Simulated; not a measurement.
Ideal-gas functions of `OBF` at 600 K and 1 bar, from a frequency run at PBE0-D4/def2-TZVP.

Molar mass 47.82 g/mol, point group Cs (symmetry number 1), electronic degeneracy 1, moments of inertia 7.815, 48.138, 55.954 u Å². Harmonic wavenumbers (cm⁻¹, unscaled): 497, 638, 921, 986, 1087, 1217, 1442, 2681, 3854.

Use S(trans) = R[1.5 ln M + 2.5 ln T − 1.1517]; rotational temperatures θ = 24.2544 K / I; S(rot) = R[ln(√π/σ · √(T³/θAθBθC)) + 1.5]; for each mode x = 1.438777 ν̃/T, S = R[x/(eˣ − 1) − ln(1 − e⁻ˣ)] and H = RT x/(eˣ − 1); 1 cm⁻¹ = 0.0119627 kJ/mol; R = 8.31446 J/(mol·K).

Problem. By hand: the entropy, in J/(mol·K).

Solution. Translation 171.6. Rotation: θ = 3.1036, 0.5039, 0.4335 K, giving 98.6. Vibration, mode by mode: 7.33, 5.55, 3.23, 2.86, 2.36, 1.85, 1.20, 0.10, 0.01, in all 24.5. Electronic 0.0. Sum 294.7 J/(mol·K).

Problem. By hand: H − E and G − E in kJ/mol, counted from the electronic energy.

Solution. Zero-point energy ½ × 13323 × 0.0119627 = 79.7; thermal vibration 9.8; translation, rotation and pV give 4 RT = 20.0. H − E = 109.5 kJ/mol, and G − E = 109.5 − 600 × 294.7/1000 = -67.3 kJ/mol.

Vibration gives 8 % of the entropy. The sum counts one conformer and one mirror image; others add a mixing term.

Wall-clock times of runs on this molecule (5 atoms): PBE0-D4/def2-TZVP relaxation, 15 s; PBE0-D4/def2-TZVP vibrational analysis, 33 s. They ran on 2 threads (processor not recorded). The program was a development build.
